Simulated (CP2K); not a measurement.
# C2H3F2 (SMILES [CH2]C(F)F): PM3, part 2 of 2

CP2K 2026.2. The steps go on from the part before.

**3. The distorted shape**

File gas.inp:

```
&GLOBAL
    PROJECT gas
    RUN_TYPE ENERGY
    PRINT_LEVEL MEDIUM
&END
&FORCE_EVAL
    METHOD QUICKSTEP
    &DFT
        CHARGE 0
        MULTIPLICITY 2
        LSD T
        ! Quickstep
        &QS
            METHOD PM3
            EPS_DEFAULT 1.0E-10
            &SE
                &COULOMB
                    CUTOFF [angstrom] 50
                    RC_RANGE [angstrom] 0
                &END
                &EXCHANGE
                    CUTOFF [angstrom] 50
                    RC_RANGE [angstrom] 0
                &END
            &END
        &END
        ! cluster boundary conditions
        &POISSON
            PERIODIC NONE
            POISSON_SOLVER ANALYTIC
        &END
        &SCF
            SCF_GUESS ATOMIC
            EPS_SCF 1.0E-06
            MAX_SCF 30
            &OT ON
                MINIMIZER DIIS
                PRECONDITIONER FULL_SINGLE_INVERSE
            &END
            &OUTER_SCF
                EPS_SCF 1.0E-06
                MAX_SCF 8
            &END
        &END
        ! extra output
        &PRINT
            &MOMENTS
                PERIODIC F
                REFERENCE COM
                MAX_MOMENT 1
            &END
            &MO_CUBES
                NLUMO 5
                NHOMO -1
                WRITE_CUBE F
            &END
            &HIRSHFELD OFF
            &END
        &END
    &END
    &SUBSYS
        ! box in angstrom
        &CELL
            ABC [angstrom] 18.4 19.4 18.4
            PERIODIC NONE
        &END
        &COORD
            UNIT bohr
            C     -0.3225536     2.3333771     0.6417793
            C      1.2209747     0.0161950     0.6712591
            F      1.5065123    -0.8555357     3.0755576
            F     -0.4644947    -2.7710944    -1.3963186
            H     -1.4363582     2.7772738    -1.0109751
            H     -0.1486988     3.6724371     2.1734024
            H      3.1312989     0.2735757    -0.1061743
        &END
        &TOPOLOGY
            &CENTER_COORDINATES
            &END
        &END
    &END
&END
```

On the command line:

```console
$ OMP_NUM_THREADS=1 cp2k.psmp -i gas.inp > gas.out 2>&1
```

The program printed:

```text
CP2K| version string:                                       CP2K version 2026.2
 CP2K| Input file name                                                   gas.inp

 GLOBAL| Basis set file name                                           BASIS_SET
 GLOBAL| Potential file name                                           POTENTIAL
 GLOBAL| Coordinate file name                                      __STD_INPUT__
 GLOBAL| Method name                                                        CP2K
 GLOBAL| Project name                                                        gas
 GLOBAL| Run type                                                         ENERGY
 GLOBAL| FFT library                                                       FFTW3
 GLOBAL| Diagonalization library                                       ScaLAPACK
 GLOBAL| Global print level                                               MEDIUM
 GLOBAL| Total number of message passing processes                             1
 GLOBAL| Number of threads for this process                                    1
 GLOBAL| CPU model name                                                  UNKNOWN

 CELL| Volume [angstrom^3]:                                          6568.064000
 CELL| Vector a [angstrom]:      18.400     0.000     0.000   |a| =    18.400000
 CELL| Vector b [angstrom]:       0.000    19.400     0.000   |b| =    19.400000
 CELL| Vector c [angstrom]:       0.000     0.000    18.400   |c| =    18.400000
 CELL| Angle (b,c), alpha [degree]:                                    90.000000
 CELL| Angle (a,c), beta  [degree]:                                    90.000000
 CELL| Angle (a,b), gamma [degree]:                                    90.000000
 CELL| Numerically orthorhombic:                                             YES
 CELL| Periodicity                                                          NONE

 GENERATE|  Preliminary Number of Bonds generated:                             0
 GENERATE|  Achieved consistency in connectivity generation.

                                   2008 - 2015

 SEMIEMPIRICAL|                             Coulomb Integral cutoff/taper values
 SEMIEMPIRICAL| Cutoff [a.u.]                                             94.486
 SEMIEMPIRICAL| Taper  [a.u.]                                             94.486
 SEMIEMPIRICAL| Range  [a.u.]                                              0.000

 SEMIEMPIRICAL|                            Exchange Integral cutoff/taper values
 SEMIEMPIRICAL| Cutoff [a.u.]                                             94.486
 SEMIEMPIRICAL| Taper  [a.u.]                                             94.486
 SEMIEMPIRICAL| Range  [a.u.]                                              0.000

 ATOMIC KIND INFORMATION

  1. Atomic kind: C                                     Number of atoms:       2

     Orbital Basis Set                                             Carbon_STO-6G

       Number of orbital shell sets:                                           2
       Number of orbital shells:                                               2
       Number of primitive Cartesian functions:                               12
       Number of Cartesian basis functions:                                    4
       Number of spherical basis functions:                                    4
       Norm type:                                                              2

     AE Potential information for                                         Carbon
       Gaussian exponent of the core charge distribution:               3.373250
       Electronic configuration (s p d ...):                       2   2   0   0

  2. Atomic kind: F                                     Number of atoms:       2

     Orbital Basis Set                                           Fluorine_STO-6G

       Number of orbital shell sets:                                           2
       Number of orbital shells:                                               2
       Number of primitive Cartesian functions:                               12
       Number of Cartesian basis functions:                                    4
       Number of spherical basis functions:                                    4
       Norm type:                                                              2

     AE Potential information for                                       Fluorine
       Gaussian exponent of the core charge distribution:               3.858025
       Electronic configuration (s p d ...):                       2   5   0   0

  3. Atomic kind: H                                     Number of atoms:       3

     Orbital Basis Set                                           Hydrogen_STO-6G

       Number of orbital shell sets:                                           1
       Number of orbital shells:                                               1
       Number of primitive Cartesian functions:                                6
       Number of Cartesian basis functions:                                    1
       Number of spherical basis functions:                                    1
       Norm type:                                                              2

     AE Potential information for                                       Hydrogen
       Gaussian exponent of the core charge distribution:              12.500000
       Electronic configuration (s p d ...):                       1   0   0   0

 MOLECULE KIND INFORMATION

 All atoms are their own molecule, skipping detailed information

 TOTAL NUMBERS AND MAXIMUM NUMBERS

[... 84 lines left out ...]
  Step     Update method      Time    Convergence         Total energy    Change
[... 14 lines left out ...]
  Total energy [eV]:                                        -1158.50140298807173
[... 2 lines left out ...]
  Heat of formation [kcal/mol]:                                33.43962462751309
[... 1 line left out ...]
  outer SCF iter =    1 RMS gradient =   0.24E-02 energy =        -42.5741450378
[... 1 line left out ...]
  ----------------------------------- OT ---------------------------------------
  Minimizer      : DIIS                : direct inversion
                                         in the iterative subspace
                                         using   7 DIIS vectors
                                         safer DIIS on
  Preconditioner : FULL_SINGLE_INVERSE : inversion of
                                         H + eS - 2*(Sc)(c^T*H*c+const)(Sc)^T
  Precond_solver : DEFAULT
  stepsize       :    0.08000000                  energy_gap     :    0.08000000
  eps_taylor     :   0.10000E-15                  max_taylor     :             4
  ----------------------------------- OT ---------------------------------------

  Step     Update method      Time    Convergence         Total energy    Change
  ------------------------------------------------------------------------------
     1 OT DIIS     0.80E-01    0.0     0.00412590       -42.5742429989 -9.80E-05
     2 OT DIIS     0.80E-01    0.0     0.00398937       -42.5748781995 -6.35E-04
     3 OT SD       0.80E-01    0.0     0.00374517       -42.5777483375 -2.87E-03
[... 26 lines of this table left out ...]
    30 OT DIIS     0.80E-01    0.0     0.00006971       -42.6173350038 -2.68E-06

  Leaving inner SCF loop after reaching    30 steps.

  Core-core repulsion energy [eV]:                           1422.10439935475483
  Core Hamiltonian energy [eV]:                             -1952.86249593407501
  Two-electron integral energy [eV]:                        -1257.83713030320087
  Electronic energy [eV]:                                   -2581.78106108567545

  Total energy [eV]:                                        -1159.67666173092039

  Atomic reference energy [eV]:                              1159.95148224125592
  Heat of formation [kcal/mol]:                                 6.33751202589808

  outer SCF iter =    2 RMS gradient =   0.70E-04 energy =        -42.6173350038

  ----------------------------------- OT ---------------------------------------
  Minimizer      : DIIS                : direct inversion
                                         in the iterative subspace
                                         using   7 DIIS vectors
                                         safer DIIS on
  Preconditioner : FULL_SINGLE_INVERSE : inversion of
                                         H + eS - 2*(Sc)(c^T*H*c+const)(Sc)^T
  Precond_solver : DEFAULT
  stepsize       :    0.08000000                  energy_gap     :    0.08000000
  eps_taylor     :   0.10000E-15                  max_taylor     :             4
  ----------------------------------- OT ---------------------------------------

  Step     Update method      Time    Convergence         Total energy    Change
  ------------------------------------------------------------------------------
     1 OT DIIS     0.80E-01    0.0     0.00005673       -42.6173363719 -1.37E-06
     2 OT DIIS     0.80E-01    0.0     0.00005484       -42.6173364933 -1.21E-07
     3 OT DIIS     0.80E-01    0.0     0.00004251       -42.6173375762 -1.08E-06
[... 8 lines of this table left out ...]
    12 OT DIIS     0.80E-01    0.0     0.00000076       -42.6173398755 -5.81E-10

  *** SCF run converged in    12 steps ***

  Core-core repulsion energy [eV]:                           1422.10439935475483
  Core Hamiltonian energy [eV]:                             -1952.88870487402187
  Two-electron integral energy [eV]:                        -1257.78497755525996
  Electronic energy [eV]:                                   -2581.78119365165185

  Total energy [eV]:                                        -1159.67679429689701

  Atomic reference energy [eV]:                              1159.95148224125592
  Heat of formation [kcal/mol]:                                 6.33445498161225

  outer SCF iter =    3 RMS gradient =   0.76E-06 energy =        -42.6173398755
  outer SCF loop converged in   3 iterations or   72 steps

 POPULATION ANALYSIS

 # Atom  Element  Kind  Atomic population (alpha,beta)   Net charge  Spin moment
      1     C        1           2.661768     1.531190    -0.192958     1.130578
      2     C        1           1.585787     2.195479     0.218735    -0.609692
      3     F        2           3.554271     3.561995    -0.116266    -0.007725
      4     F        2           3.928773     3.309699    -0.238472     0.619074
      5     H        3           0.404953     0.480424     0.114623    -0.075471
      6     H        3           0.399841     0.486950     0.113209    -0.087108
      7     H        3           0.464607     0.434263     0.101130     0.030344
 # Total charge and spin        13.000000    12.000000     0.000000

 SE_DIPOLE| Dipole type                                             non-periodic
 SE_DIPOLE| Moment [a.u.]          -0.40690433      -1.16301793      -0.08415814
 SE_DIPOLE| Moment [Debye]         -1.03424755      -2.95609644      -0.21390864
 SE_DIPOLE| Derivative [a.u.]       0.00000000       0.00000000       0.00000000

 *** WARNING in qs_scf_post_se.F:140 :: Printing of MO cube files not ***
 *** implemented for Semi-Empirical method.                           ***

 ENERGY| Total FORCE_EVAL ( QS ) energy [hartree]            -42.617339875475871

 MEMORY| Estimated peak process memory [MiB]                                 139

 -------------------------------------------------------------------------------
 ----                             MULTIGRID INFO                            ----
 -------------------------------------------------------------------------------
 total grid count     :           930              cutoff [a.u.]            1.00

 -------------------------------------------------------------------------------
 -                                                                             -
 -                                T I M I N G                                  -
 -                                                                             -
 -------------------------------------------------------------------------------
 SUBROUTINE                       CALLS  ASD         SELF TIME        TOTAL TIME
                                MAXIMUM       AVERAGE  MAXIMUM  AVERAGE  MAXIMUM
 CP2K                                 1  1.0    0.003    0.003    1.060    1.060
 qs_energies                          1  2.0    0.000    0.000    1.053    1.053
 scf_env_do_scf                       1  3.0    0.000    0.000    1.050    1.050
 scf_env_do_scf_inner_loop           72  4.0    0.005    0.005    1.021    1.021
 qs_scf_new_mos                      72  5.0    0.000    0.000    0.941    0.941
 qs_scf_loop_do_ot                   72  6.0    0.000    0.000    0.940    0.940
 ot_scf_mini                         72  7.0    0.001    0.001    0.896    0.896
 dbcsr_multiply_generic            2982 10.2    0.050    0.050    0.814    0.814
 ot_mini                             72  8.0    0.000    0.000    0.624    0.624
 qs_ot_get_derivative               144  9.0    0.001    0.001    0.522    0.522
 make_m2s                          5964 11.2    0.023    0.023    0.335    0.335
 qs_ot_get_derivative_diag           98 10.0    0.001    0.001    0.279    0.279
 multiply_cannon                   2982 11.2    0.141    0.141    0.233    0.233
 qs_ot_get_p                        150  7.9    0.000    0.000    0.192    0.192
 make_images                       5964 12.2    0.065    0.065    0.180    0.180
 -------------------------------------------------------------------------------

 -------------------------------------------------------------------------------
```

It took 1.3 s on 1 thread of Arm Neoverse V1, shared host.

**4. What came out**

This closing draws on all 2 parts.

At PM3:

```
                                                         quantity           value
                                        first shape: total energy    -42.74528 Eh
                                       first shape: dipole moment          1.98 D
                                   first shape: heat of formation  -73.9 kcal/mol
                                    distorted shape: total energy    -42.61734 Eh
                                   distorted shape: dipole moment          3.14 D
                               distorted shape: heat of formation    6.3 kcal/mol
energy change with the C2–F4 bond stretched from 1.361 to 2.042 Å        3.481 eV
```

With the C2–F4 bond stretched from 1.361 to 2.042 Å the energy rises by 3.48 eV (336 kJ/mol). The first shape isn't relaxed at this level, so the change isn't measured from a minimum.
